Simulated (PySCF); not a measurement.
**singlet CH5B: levels of theory compared**

We compute a comparison of 6 runs (B2PLYP/STO-3G, M06-2X/STO-3G, PBE/STO-3G, PBE0/STO-3G, r2SCAN/STO-3G, wB97X-V/STO-3G) of singlet CH5B. The job is set up through a Python script.

The results are computed with PySCF 2.14.0.

## Step 1: Starting point

CH5B has 7 atoms, charge 0, and is taken as a singlet. SMILES of the parent species: `[BH2-]C`. The coordinates come from a GFN2-xTB relaxation. That shape belongs to the parent species and isn't relaxed for this state.

Bond lengths: B1–C2 1.642 Å, B1–H3 1.245 Å, B1–H4 1.245 Å, C2–H5 1.102 Å, C2–H6 1.114 Å, C2–H7 1.102 Å. Angles: B1–C2–H5 112.7°, B1–C2–H6 114.9°, B1–C2–H7 112.6°, C2–B1–H3 113.3°, C2–B1–H4 113.3°, H5–C2–H6 104.9°, H5–C2–H7 105.8°, H6–C2–H7 104.9°, H3–B1–H4 112.0°.

## Step 2: The energy at B2PLYP/STO-3G (run 1)

Input file geometry.xyz:

```xyz
7
CH5B
B     -0.367620    -0.876680     0.296410
C      0.129860     0.657930    -0.010930
H      0.566410    -1.652080     0.572900
H     -1.111250    -1.340120    -0.587590
H      0.713810     1.090030     0.817870
H      0.779370     0.770230    -0.909000
H     -0.710590     1.350700    -0.179660
```

Input file calc.py:

```python
from pyscf import gto, dft, mp

mol = gto.Mole()
mol.atom = 'geometry.xyz'
mol.max_memory = 1860
mol.verbose = 4
mol.basis = 'sto-3g'
mol.build()

mf = dft.RKS(mol)
mf.xc = '0.53*HF + 0.47*B88, 0.73*LYP'
mf.grids.level = 5
mf.conv_tol = 1e-10
mf.kernel()
if not mf.converged:
    mf = mf.newton().run(mf.mo_coeff, mf.mo_occ)

pt = mp.MP2(mf, frozen=2).run()
e_final = mf.e_tot + 0.27 * pt.e_corr
print('PT2 part  %.8f' % (0.27 * pt.e_corr))
print('Final energy', e_final)
```

The run is started by

```console
$ OMP_NUM_THREADS=1 python calc.py
```

Standard output:

```text
PySCF version 2.14.0

[... 73 lines left out ...]
converged SCF energy = -64.9497496409684
[... 1 line left out ...]
******** <class 'pyscf.mp.mp2.RMP2'> ********
nocc = 6, nmo = 13
frozen orbitals 2
E(RMP2) = -65.0659569024528  E_corr = -0.116207261484422
E(SCS-RMP2) = -65.0811601493715  E_corr = -0.13141050840314
E_corr(same-spin) = -0.00927485235942304
E_corr(oppo-spin) = -0.106932409124999
PT2 part  -0.03137596
Final energy -64.9811256015692
```

It took 2.6 s on 1 thread of AMD EPYC 7R13 (Zen 3), shared host; peak memory 0.19 GiB.

## Step 3: A single-point energy at M06-2X/STO-3G (run 2)

Input file run.py:

```python
from pyscf import gto, dft

system = gto.M(
    atom='''
B       -0.367620      -0.876680       0.296410
C        0.129860       0.657930      -0.010930
H        0.566410      -1.652080       0.572900
H       -1.111250      -1.340120      -0.587590
H        0.713810       1.090030       0.817870
H        0.779370       0.770230      -0.909000
H       -0.710590       1.350700      -0.179660
''',
    charge=0,
    basis='sto-3g',
    spin=0,
    verbose=4,
    max_memory=1860,
)

mf = dft.RKS(system)
mf.xc = 'm06-2x'
mf.grids.level = 5
mf.conv_tol = 1e-10
mf.kernel()
if not mf.converged:
    mf = mf.newton().run(mf.mo_coeff, mf.mo_occ)

etot = mf.e_tot
print('E(%s) = %.9f' % ('M06-2X', etot))
```

The run is started by

```console
$ OMP_NUM_THREADS=1 python run.py
```

Standard output:

```text
PySCF version 2.14.0

[... 72 lines left out ...]
converged SCF energy = -65.1032232102386
E(M06-2X) = -65.103223210
```

Run time: 4.2 s. Hardware: 1 thread of AMD EPYC 7R13 (Zen 3), shared host; peak memory 0.19 GiB.

## Step 4: A single-point energy at PBE/STO-3G (run 3)

Input file calc.py:

```python
from pyscf import gto, dft

mol = gto.M(
    atom='''
B     -0.694701    -1.656685     0.560134
C      0.245400     1.243308    -0.020655
H      1.070360    -3.121979     1.082624
H     -2.099958    -2.532460    -1.110384
H      1.348905     2.059858     1.545550
H      1.472796     1.455524    -1.717761
H     -1.342820     2.552453    -0.339508
''',
    unit='bohr',
    basis='sto-3g',
    spin=0,
    verbose=4,
    max_memory=1860,
)

mf = dft.RKS(mol, xc='pbe')
mf.conv_tol = 1e-10
mf.grids.level = 5
mf.kernel()
if not mf.converged:
    mf = mf.newton().run(mf.mo_coeff, mf.mo_occ)

e_final = mf.e_tot
print('Final energy', e_final)
```

The run is started by

```console
$ OMP_NUM_THREADS=1 python calc.py
```

Standard output:

```text
PySCF version 2.14.0

[... 74 lines left out ...]
converged SCF energy = -65.0017025349983
Final energy -65.00170253499834
```

It took 4.8 s on 1 thread of AMD EPYC 7R13 (Zen 3), shared host; peak memory 0.18 GiB.

Runs 4 to 5 aren't shown in full; the table further down has their settings and results.

## Step 5: A single-point energy at wB97X-V/STO-3G (run 6)

Input file input.py:

```python
from pyscf import gto, dft

mol = gto.M(
    atom=[
    ('B', (-0.367620, -0.876680, 0.296410)),
    ('C', (0.129860, 0.657930, -0.010930)),
    ('H', (0.566410, -1.652080, 0.572900)),
    ('H', (-1.111250, -1.340120, -0.587590)),
    ('H', (0.713810, 1.090030, 0.817870)),
    ('H', (0.779370, 0.770230, -0.909000)),
    ('H', (-0.710590, 1.350700, -0.179660)),
],
    verbose=3,
    max_memory=1860,
    basis='sto-3g',
    spin=0,
)

ks = dft.RKS(mol, xc='wb97x-v')
ks.grids.level = 5
ks.nlcgrids.level = 1
ks.conv_tol = 1e-10
ks.kernel()
if not ks.converged:
    ks = ks.newton().run(ks.mo_coeff, ks.mo_occ)

e_tot = ks.e_tot
print(f'total energy: {e_tot:.8f} hartree')
```

The run is started by

```console
$ OMP_NUM_THREADS=1 python input.py
```

Standard output:

```text
converged SCF energy = -65.1025990686498
total energy: -65.10259907 hartree
```

It took 24 s on 1 thread of AMD EPYC 7R13 (Zen 3), shared host; peak memory 0.18 GiB.

## Step 6: The series

```csv
run,level,frozen core orbitals,nlc grid,energy (Eh),dipole moment (D),HOMO energy (eV),LUMO energy (eV),wall time
1,B2PLYP/STO-3G,2,–,-64.981126,0.80,-8.84,2.49,2.6 s
2,M06-2X/STO-3G,–,–,-65.103223,0.75,-8.86,1.74,4.2 s
3,PBE/STO-3G,–,–,-65.001703,0.74,-5.94,-0.69,4.8 s
4,PBE0/STO-3G,–,–,-65.027047,0.75,-7.44,0.64,4.2 s
5,r2SCAN/STO-3G,–,–,-65.067451,0.76,-6.33,-0.16,6 s
6,wB97X-V/STO-3G,–,1,-65.102599,0.77,-9.99,3.26,24 s
```

## Step 7: Results

```
            quantity         value
 run 6: total energy  -65.10260 Eh
run 6: dipole moment        0.77 D
  run 6: HOMO energy      -9.99 eV
  run 6: LUMO energy       3.26 eV
run 6: HOMO–LUMO gap      13.26 eV
```

**Reading.** The dipole moment (its size) runs from 0.74 D (PBE/STO-3G) to 0.80 D (B2PLYP/STO-3G). A double hybrid's value is that of its SCF part. The HOMO–LUMO gap runs from 5.25 eV (PBE/STO-3G) to 13.26 eV (wB97X-V/STO-3G). Totals of different functionals can't be ranked against each other. In runs 1, 2, 3, 4, 5, 6 the basis is minimal, so the values are rough. All runs together took 46 s, the longest 24 s.
